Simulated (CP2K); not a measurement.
# AM1 run of C4H11N (SMILES CC(C)(C)N)

What is the energy change on altering one bond length of C4H11N at AM1? 

The calculation is run with CP2K 2026.2.

4 further runs of the same task are left out: 2 that didn't finish, 2 set aside as unsound or not needed.

## Step 1: The structure to begin with

The species is C4H11N (16 atoms), meant as a singlet with charge 0. As SMILES, `CC(C)(C)N`. Geometry: relaxed at PBE0-D4/def2-TZVP. This is one conformer, not always the lowest.

Bond lengths: C1–C2 1.523 Å, C2–C3 1.523 Å, C2–C4 1.530 Å, C2–N5 1.464 Å, C1–H6 1.092 Å, C1–H7 1.094 Å, C1–H8 1.092 Å, C3–H9 1.094 Å, C3–H10 1.092 Å, C3–H11 1.092 Å, C4–H12 1.094 Å, C4–H13 1.094 Å, C4–H14 1.094 Å, N5–H15 1.014 Å, N5–H16 1.014 Å. Some angles: C1–C2–C3 110.0°, C1–C2–C4 109.8°, C1–C2–N5 107.4°, C3–C2–C4 109.8°, C3–C2–N5 107.4°, C4–C2–N5 112.4°, C2–C1–H6 110.3°, C2–C1–H7 110.8°, C2–C1–H8 111.0°, C2–C3–H9 110.8°.

## Step 2: The energy at AM1

gas.inp reads:

```
&GLOBAL
    PROJECT_NAME gas
    RUN_TYPE ENERGY
    PRINT_LEVEL MEDIUM
&END GLOBAL

&FORCE_EVAL
    METHOD QUICKSTEP
    &DFT
        CHARGE 0
        MULTIPLICITY 1
        ! Quickstep
        &QS
            METHOD AM1
            EPS_DEFAULT 1.0E-10
            &SE
                &COULOMB
                    CUTOFF [angstrom] 50
                    RC_RANGE [angstrom] 0
                &END COULOMB
                &EXCHANGE
                    CUTOFF [angstrom] 50
                    RC_RANGE [angstrom] 0
                &END EXCHANGE
            &END SE
        &END QS
        &POISSON
            PERIODIC NONE
            POISSON_SOLVER ANALYTIC
        &END POISSON
        ! self-consistent field
        &SCF
            SCF_GUESS ATOMIC
            EPS_SCF 1.0E-06
            MAX_SCF 40
            &OT ON
                MINIMIZER DIIS
                PRECONDITIONER FULL_SINGLE_INVERSE
            &END OT
            &OUTER_SCF
                EPS_SCF 1.0E-06
                MAX_SCF 10
            &END OUTER_SCF
        &END SCF
        ! extra output
        &PRINT
            &MOMENTS
                PERIODIC F
                REFERENCE COM
                MAX_MOMENT 1
            &END MOMENTS
            &MO_CUBES
                NLUMO 1
                NHOMO -1
                WRITE_CUBE F
            &END MO_CUBES
            &HIRSHFELD OFF
            &END HIRSHFELD
        &END PRINT
    &END DFT
    ! atoms, cell and kinds
    &SUBSYS
        &CELL
            ABC [angstrom] 20 19.7 19.9
            PERIODIC NONE
        &END CELL
        &COORD
            C     -0.239600     0.658600    -1.338700
            C     -0.060500     0.097800     0.065900
            C      1.355300     0.368900     0.557100
            C     -0.325800    -1.408700     0.058800
            N     -0.977400     0.822100     0.947900
            H     -0.050800     1.733700    -1.344200
            H     -1.260100     0.490800    -1.696400
            H      0.443500     0.177300    -2.042300
            H      1.492100    -0.009500     1.574800
            H      1.554700     1.442100     0.564700
            H      2.092300    -0.121800    -0.082800
            H     -0.212700    -1.824800     1.064200
            H      0.365500    -1.938200    -0.603300
            H     -1.344000    -1.619200    -0.281400
            H     -0.896300     0.471000     1.896000
            H     -1.936300     0.660000     0.659900
        &END COORD
        &TOPOLOGY
            &CENTER_COORDINATES
            &END CENTER_COORDINATES
        &END TOPOLOGY
    &END SUBSYS
&END FORCE_EVAL
```

Launch:

```sh
$ OMP_NUM_THREADS=1 cp2k.psmp -i gas.inp -o gas.out
```

What it wrote:

```text
CP2K| version string:                                       CP2K version 2026.2
[...]
 GLOBAL| Method name                                                        CP2K
[...]
 GLOBAL| Run type                                                         ENERGY
[...]
                             - Atoms:                                         16
[...]
                             - Spherical basis functions:                     31
[...]
 Number of electrons:                                                         32
[...]
     1 OT DIIS     0.80E-01    0.0     0.27374702       -24.5018538348 -2.45E+01
[...]
    11 OT DIIS     0.80E-01    0.0     0.00000067       -32.0157839916 -2.87E-10
  *** SCF run converged in    11 steps ***
  Core-core repulsion energy [eV]:                           2749.20414698632112
  Core Hamiltonian energy [eV]:                             -1335.82725748716234
  Two-electron integral energy [eV]:                        -4569.14135432765761
  Electronic energy [eV]:                                   -3620.39793465099137
  Total energy [eV]:                                         -871.19378766466991
  Atomic reference energy [eV]:                               870.42664431696437
  Heat of formation [kcal/mol]:                               -17.69074726532250
[...]
 SE_DIPOLE| Moment [Debye]          0.19256550       1.46448314       0.06181061
 SE_DIPOLE| Derivative [a.u.]       0.00000000       0.00000000       0.00000000
 *** WARNING in qs_scf_post_se.F:140 :: Printing of MO cube files not ***
 *** implemented for Semi-Empirical method.                           ***
 ENERGY| Total FORCE_EVAL ( QS ) energy [hartree]            -32.015783991623969
[...]
```

Wall time 0.66 s (1 thread of Arm Neoverse V1, shared host).

## Step 3: The distorted shape

mol.inp reads:

```
&GLOBAL
   PROJECT mol
   RUN_TYPE ENERGY
   PRINT_LEVEL MEDIUM
&END GLOBAL
&FORCE_EVAL
   METHOD QUICKSTEP
   &DFT
      &QS
         METHOD AM1
         EPS_DEFAULT 1.0E-10
         &SE
            &COULOMB
               CUTOFF [angstrom] 50
               RC_RANGE [angstrom] 0
            &END COULOMB
            &EXCHANGE
               CUTOFF [angstrom] 50
               RC_RANGE [angstrom] 0
            &END EXCHANGE
         &END SE
      &END QS
      &POISSON
         PERIODIC NONE
         POISSON_SOLVER ANALYTIC
      &END POISSON
      &SCF
         SCF_GUESS ATOMIC
         EPS_SCF 1.0E-06
         MAX_SCF 40
         &OT
            MINIMIZER DIIS
            PRECONDITIONER FULL_SINGLE_INVERSE
         &END OT
         &OUTER_SCF
            EPS_SCF 1.0E-06
            MAX_SCF 10
         &END OUTER_SCF
      &END SCF
      &PRINT
         &MOMENTS
            PERIODIC F
            REFERENCE COM
            MAX_MOMENT 1
         &END MOMENTS
         &MO_CUBES
            NLUMO 1
            NHOMO -1
            WRITE_CUBE F
         &END MO_CUBES
         &HIRSHFELD OFF
         &END HIRSHFELD
      &END PRINT
   &END DFT
   &SUBSYS
      &CELL
         ABC 20.5 19.7 19.9
         PERIODIC NONE
      &END CELL
      &COORD
         C     -0.664353     0.577268    -1.486064
         C     -0.485253     0.016468    -0.081464
         C      1.355300     0.368900     0.557100
         C     -0.750553    -1.490032    -0.088564
         N     -1.402153     0.740768     0.800536
         H     -0.475553     1.652368    -1.491564
         H     -1.684853     0.409468    -1.843764
         H      0.018747     0.095968    -2.189664
         H      1.492100    -0.009500     1.574800
         H      1.554700     1.442100     0.564700
         H      2.092300    -0.121800    -0.082800
         H     -0.637453    -1.906132     0.916836
         H     -0.059253    -2.019532    -0.750664
         H     -1.768753    -1.700532    -0.428764
         H     -1.321053     0.389668     1.748636
         H     -2.361053     0.578668     0.512536
      &END COORD
      &TOPOLOGY
         &CENTER_COORDINATES
         &END CENTER_COORDINATES
      &END TOPOLOGY
   &END SUBSYS
&END FORCE_EVAL
```

Launch:

```sh
$ OMP_NUM_THREADS=1 cp2k.psmp -i mol.inp -o mol.out
```

What it wrote:

```text
CP2K| version string:                                       CP2K version 2026.2
[...]
 GLOBAL| Method name                                                        CP2K
[...]
 GLOBAL| Run type                                                         ENERGY
[...]
                             - Atoms:                                         16
[...]
                             - Spherical basis functions:                     31
[...]
 Number of electrons:                                                         32
[...]
     1 OT DIIS     0.80E-01    0.0     0.27047584       -24.5289097299 -2.45E+01
[...]
    12 OT DIIS     0.80E-01    0.0     0.00000087       -31.9521954842 -3.17E-10
  *** SCF run converged in    12 steps ***
  Core-core repulsion energy [eV]:                           2643.01349683799572
  Core Hamiltonian energy [eV]:                             -1331.35790017129216
  Two-electron integral energy [eV]:                        -4362.23810609278462
  Electronic energy [eV]:                                   -3512.47695321768424
  Total energy [eV]:                                         -869.46345637968864
  Atomic reference energy [eV]:                               870.42664431696437
  Heat of formation [kcal/mol]:                                22.21164325847851
[...]
 SE_DIPOLE| Moment [Debye]          0.17509088       1.48896617       0.04911041
 SE_DIPOLE| Derivative [a.u.]       0.00000000       0.00000000       0.00000000
 *** WARNING in qs_scf_post_se.F:140 :: Printing of MO cube files not ***
 *** implemented for Semi-Empirical method.                           ***
 ENERGY| Total FORCE_EVAL ( QS ) energy [hartree]            -31.952195484177871
[...]
```

It took 0.68 s on 1 thread of Arm Neoverse V1, shared host.

## Step 4: Results

Level: AM1.

| quantity | value |
| --- | --- |
| first shape: total energy | -32.01578 Eh |
| first shape: dipole moment | 1.48 D |
| first shape: heat of formation | -17.7 kcal/mol |
| distorted shape: total energy | -31.95220 Eh |
| distorted shape: dipole moment | 1.50 D |
| distorted shape: heat of formation | 22.2 kcal/mol |
| energy change with the C2–C3 bond stretched from 1.523 to 1.980 Å | 1.730 eV |

In words: With the C2–C3 bond stretched from 1.523 to 1.980 Å the energy rises by 1.73 eV (40 kcal/mol). The first shape isn't relaxed at this level, so the change isn't measured from a minimum.
